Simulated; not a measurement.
The input, for the program:

```yaml
crystal:
  periodic: [false, false, false]
  atoms:
    - {symbol: Al, position_ang: [0.000000, -0.142813, 0.835143]}
    - {symbol: Li, position_ang: [0.000000, 0.304610, -3.669904]}
    - {symbol: H, position_ang: [0.000000, 1.725322, 2.916195]}
basis:
  gaussian: {orbitals: cc-pVDZ}
magnetization: {spin_polarized: true, initial_magnetization: 1}
hamiltonian: {xc: {name: PBE0}}
output: {orbitals: {seedname: orbitals}}
```

```sh
$ dft run in.yaml --threads 1 --pin off --events-out ev --progress --plain --max-ram 2393MiB
```

Output:

```
354 factors; integrals over basis functions are off by at most 6.1e-4 eV
mean field evaluation 1: about -6807.8353 eV, gradient 9.9e0 eV
mean field evaluation 2: about -6796.2265 eV, gradient 1.5e1 eV
mean field evaluation 4: about -6809.4975 eV, gradient 3.9e0 eV
mean field evaluation 8: about -6809.7999 eV, gradient 9.4e-2 eV
mean field evaluation 16: about -6809.8027 eV, gradient 3.2e-2 eV
mean field evaluation 32: about -6809.8038 eV, gradient 6.9e-5 eV
mean field evaluation 64: about -6809.8038 eV, gradient 1.5e-5 eV
mean field -6809.80384786 eV, -250.2556755581 hartree, gradient 1.5e-5 eV, S^2 0.798068; 6 other end points of the search recorded, 0 dependent functions left out
reference -6809.80388269 eV, -250.2556768379 hartree; 9, 8 occupied and 28, 29 virtual orbitals, 354 factors
Total energy: -6809.80388269 eV, -250.2556768379 hartree
```

Ran on 1 thread of Intel Xeon, shared host: 2.6 s wall, 0.17 GiB peak host memory.
